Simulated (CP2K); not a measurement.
# C4H7O− (SMILES C=CCC[O-]): IPEA1-xTB

Aim: the vertical ionisation energy of C4H7O− at IPEA1-xTB, from 2 runs. 

Program for the calculation: CP2K 2026.2.

6 further runs of the same task are left out: 2 that didn't finish, 4 set aside as unsound or not needed.

## (1) Starting point

C4H7O−: 12 atoms, total charge -1, spin state singlet. SMILES: `C=CCC[O-]`. The coordinates come from a GFN2-xTB relaxation. This is one conformer, not always the lowest.

Bond lengths: C1–C2 1.333 Å, C2–C3 1.462 Å, C3–C4 1.639 Å, C4–O5 1.286 Å, C1–H6 1.080 Å, C1–H7 1.080 Å, C2–H8 1.084 Å, C3–H9 1.091 Å, C3–H10 1.094 Å, C4–H11 1.143 Å, C4–H12 1.148 Å. Some angles: C1–C2–C3 125.5°, C2–C3–C4 110.9°, C3–C4–O5 116.0°, C1–C2–H8 119.1°, C3–C2–H8 115.2°, C2–C1–H6 122.5°, C2–C1–H7 121.6°, C2–C3–H9 111.7°, C2–C3–H10 111.4°, C4–C3–H9 104.9°.

## (2) Energy and forces at IPEA1-xTB

qs.inp

```
&GLOBAL
   PROJECT qs
   RUN_TYPE ENERGY_FORCE
   PRINT_LEVEL MEDIUM
&END GLOBAL

&FORCE_EVAL
   METHOD Quickstep
   &DFT
      CHARGE -1
      MULTIPLICITY 1
      &QS
         METHOD XTB
         EPS_DEFAULT 1.0E-10
         &XTB
            GFN_TYPE TBLITE
            &TBLITE
               METHOD IPEA1
            &END TBLITE
            CHECK_ATOMIC_CHARGES F
         &END XTB
      &END QS
      # isolated system
      &POISSON
         PERIODIC NONE
         POISSON_SOLVER ANALYTIC
      &END POISSON
      # self-consistent field
      &SCF
         SCF_GUESS ATOMIC
         EPS_SCF 1.0E-06
         MAX_SCF 150
         ADDED_MOS 2
         &DIAGONALIZATION
            ALGORITHM STANDARD
         &END DIAGONALIZATION
         &MIXING
            METHOD DIRECT_P_MIXING
            ALPHA 0.4
         &END MIXING
         &SMEAR ON
            METHOD FERMI_DIRAC
            ELECTRONIC_TEMPERATURE [K] 300
         &END SMEAR
      &END SCF
      &PRINT
         &MOMENTS
            PERIODIC F
            REFERENCE COM
            MAX_MOMENT 1
         &END MOMENTS
         &MO ON
            ENERGIES T
            OCCUPATION_NUMBERS T
            NDIGITS 6
            &EACH
               QS_SCF 0
            &END EACH
            ADD_LAST NUMERIC
         &END MO
         &HIRSHFELD OFF
         &END HIRSHFELD
      &END PRINT
   &END DFT
   &SUBSYS
      &CELL
         ABC [angstrom] 13.5 14.3 13
         PERIODIC NONE
      &END CELL
      &COORD
         C     -0.899910     1.491220     0.885390
         C     -0.638140     0.189910     0.763870
         C      0.626860    -0.382350     0.304920
         C      0.495450    -0.934060    -1.233100
         O     -0.166020    -2.025910    -1.385150
         H     -1.878190     1.864170     1.150600
         H     -0.141610     2.239560     0.710060
         H     -1.433870    -0.526190     0.931310
         H      0.911970    -1.256000     0.892660
         H      1.430390     0.360190     0.323220
         H      0.093820    -0.027620    -1.801480
         H      1.599240    -0.992910    -1.542310
      &END COORD
      &TOPOLOGY
         &CENTER_COORDINATES
         &END CENTER_COORDINATES
      &END TOPOLOGY
   &END SUBSYS
   # extra output
   &PRINT
      &FORCES ON
      &END FORCES
   &END PRINT
&END FORCE_EVAL
```

The run is started by

```console
$ OMP_NUM_THREADS=1 cp2k.psmp -i qs.inp > qs.out 2>&1
```

Output:

```text
CP2K| version string:                                       CP2K version 2026.2
[...]
 GLOBAL| Method name                                                        CP2K
[...]
 GLOBAL| Run type                                                   ENERGY_FORCE
[...]
                             - Atoms:                                         12
[...]
                             - Spherical basis functions:                     39
[...]
 Number of electrons:                                                         30
[...]
  *** SCF run converged in    22 steps ***
[...]
  Fermi energy:                                                -0.11284675420095
[...]
 TB_DIPOLE| Moment [Debye]         -0.32323601       3.35479582       3.15477388
 TB_DIPOLE| Derivative [a.u.]       0.00000000       0.00000000       0.00000000
[...]
 ENERGY| Total FORCE_EVAL ( QS ) energy [hartree]            -18.450174644597897
 FORCES| Atomic forces [hartree/bohr]
 FORCES|   Atom     x               y               z               |f|
 FORCES|      1  7.51884923E-04 -4.81845362E-03 -5.03975166E-03   7.01298246E-03
 FORCES|      2 -5.79332799E-03  2.90709052E-03  1.98715390E-03   6.77957263E-03
 FORCES|      3  3.96201746E-03 -5.81488608E-03 -1.24315298E-02   1.42847266E-02
 FORCES|      4  1.23055147E-02  1.53763380E-02 -1.56365900E-03   1.97560748E-02
 FORCES|      5 -9.33594255E-03 -1.15157432E-02  5.38696092E-03   1.57731263E-02
 FORCES|      6 -2.01786933E-03  2.51607841E-03  2.43987685E-03   4.04418672E-03
 FORCES|      7  1.45459360E-03  4.66614593E-03  1.58060736E-03   5.13683561E-03
 FORCES|      8 -3.31366264E-03 -2.92586457E-03  2.67436844E-04   4.42860769E-03
 FORCES|      9  1.94957140E-03 -1.20321896E-03  1.65004906E-03   2.82333604E-03
 FORCES|     10  1.45141097E-03 -1.07420264E-03  9.75393975E-04   2.05229104E-03
 FORCES|     11  4.14278565E-03 -2.04886112E-03  3.29456508E-03   5.67579632E-03
 FORCES|     12 -5.55697621E-03  3.93557731E-03  1.45289645E-03   6.96273376E-03
 FORCES| Sum     5.98479599E-17 -2.73218947E-16 -7.61109925E-17
[...]
```

Wall time 0.48 s (1 thread of Arm Neoverse N1, shared host); peak memory 0.14 GiB.

## (3) Doublet neutral C4H7O

run.inp

```
&GLOBAL
   PROJECT run
   RUN_TYPE ENERGY_FORCE
   PRINT_LEVEL MEDIUM
&END

&FORCE_EVAL
   METHOD QS
   &DFT
      MULTIPLICITY 2
      LSD T
      &QS
         METHOD XTB
         EPS_DEFAULT 1.0E-10
         &XTB
            GFN_TYPE TBLITE
            &TBLITE
               METHOD IPEA1
            &END
            CHECK_ATOMIC_CHARGES F
         &END
      &END
      ! cluster boundary conditions
      &POISSON
         PERIODIC NONE
         POISSON_SOLVER ANALYTIC
      &END
      &SCF
         SCF_GUESS ATOMIC
         EPS_SCF 1.0E-06
         MAX_SCF 150
         ADDED_MOS 4
         &DIAGONALIZATION
            ALGORITHM STANDARD
         &END
         &MIXING
            METHOD DIRECT_P_MIXING
            ALPHA 0.4
         &END
      &END
      ! extra output
      &PRINT
         &MOMENTS
            PERIODIC F
            REFERENCE COM
            MAX_MOMENT 1
         &END
         &MO ON
            ENERGIES T
            OCCUPATION_NUMBERS T
            NDIGITS 6
            &EACH
               QS_SCF 0
            &END
            ADD_LAST NUMERIC
         &END
         &HIRSHFELD OFF
         &END
      &END
   &END
   &SUBSYS
      &CELL
         ABC 13.5 14.3 13
         PERIODIC NONE
      &END
      &COORD
         C     -0.899910     1.491220     0.885390
         C     -0.638140     0.189910     0.763870
         C      0.626860    -0.382350     0.304920
         C      0.495450    -0.934060    -1.233100
         O     -0.166020    -2.025910    -1.385150
         H     -1.878190     1.864170     1.150600
         H     -0.141610     2.239560     0.710060
         H     -1.433870    -0.526190     0.931310
         H      0.911970    -1.256000     0.892660
         H      1.430390     0.360190     0.323220
         H      0.093820    -0.027620    -1.801480
         H      1.599240    -0.992910    -1.542310
      &END
      &TOPOLOGY
         &CENTER_COORDINATES
         &END
      &END
   &END
   &PRINT
      &FORCES ON
      &END
   &END
&END
```

The run is started by

```console
$ OMP_NUM_THREADS=1 cp2k.psmp run.inp > run.out
```

Output:

```text
CP2K| version string:                                       CP2K version 2026.2
[...]
 GLOBAL| Method name                                                        CP2K
[...]
 GLOBAL| Run type                                                   ENERGY_FORCE
[...]
                             - Atoms:                                         12
[...]
                             - Spherical basis functions:                     39
[...]
 Number of electrons:                                                         15
[...]
  *** SCF run converged in    31 steps ***
[...]
  Fermi energy:                                                -0.39886709294227
[...]
 TB_DIPOLE| Moment [Debye]          0.81989183       2.80355148       1.77031421
 TB_DIPOLE| Derivative [a.u.]       0.00000000       0.00000000       0.00000000
[...]
 ENERGY| Total FORCE_EVAL ( QS ) energy [hartree]            -18.166945858860089
 FORCES| Atomic forces [hartree/bohr]
 FORCES|   Atom     x               y               z               |f|
 FORCES|      1  3.60885407E-03 -1.28352628E-03 -3.45941200E-03   5.16127880E-03
 FORCES|      2 -1.22323730E-02 -1.83228553E-03 -6.89682231E-03   1.41617222E-02
 FORCES|      3  9.07494374E-03 -9.47762205E-03 -4.71470061E-03   1.39430386E-02
 FORCES|      4  1.74584060E-02  3.85623133E-02 -1.54911715E-02   4.50757623E-02
 FORCES|      5 -2.14352153E-04 -2.63264228E-03  9.49820586E-03   9.85863412E-03
 FORCES|      6  8.05284582E-04  1.07213101E-05  3.74981039E-03   3.83531957E-03
 FORCES|      7  3.46765761E-04  3.16744359E-03 -8.17577816E-04   3.28958643E-03
 FORCES|      8 -1.70616291E-03 -2.47262341E-03  5.51687532E-04   3.05437678E-03
 FORCES|      9  1.19998529E-03  6.55776487E-05 -1.74747571E-03   2.12083392E-03
 FORCES|     10 -1.20627778E-03 -4.50002602E-03 -3.94008014E-03   6.10160403E-03
 FORCES|     11  4.68120963E-03 -1.67482349E-02  1.10950741E-02   2.06280820E-02
 FORCES|     12 -2.18162833E-02 -2.85909541E-03  1.21724622E-02   2.51454465E-02
 FORCES| Sum     6.93889390E-17  1.78242837E-16 -1.71737624E-16
[...]
```

Run time: 0.58 s. Hardware: 1 thread of Arm Neoverse N1, shared host; peak memory 0.14 GiB.

## (4) Outcome

Level: IPEA1-xTB.

| quantity | value |
| --- | --- |
| singlet C4H7O−: total energy | -18.45017 Eh |
| singlet C4H7O−: HOMO energy | -4.36 eV |
| singlet C4H7O−: LUMO energy | -2.17 eV |
| singlet C4H7O−: HOMO–LUMO gap | 2.19 eV |
| singlet C4H7O−: largest force on an atom | 1.016 eV/Å |
| doublet neutral C4H7O: total energy | -18.16695 Eh |
| doublet neutral C4H7O: dipole moment (from atomic charges alone) | 3.42 D |
| doublet neutral C4H7O: HOMO energy (highest over α and β) | -10.91 eV |
| doublet neutral C4H7O: LUMO energy (lowest over α and β) | -10.80 eV |
| doublet neutral C4H7O: largest force on an atom | 2.318 eV/Å |
| vertical detachment energy (to the doublet neutral) | 7.707 eV |

Removing an electron at fixed nuclei costs 7.71 eV (178 kcal/mol). The largest force (singlet C4H7O−) is 1.02 eV/Å: the shape isn't a stationary point for this species at this level. xTB total energies overstate such differences by several eV unless an empirical shift is taken off; none is applied here. The dipole (doublet neutral C4H7O) comes from point charges on the atoms alone, without atomic dipoles, so it is partial.
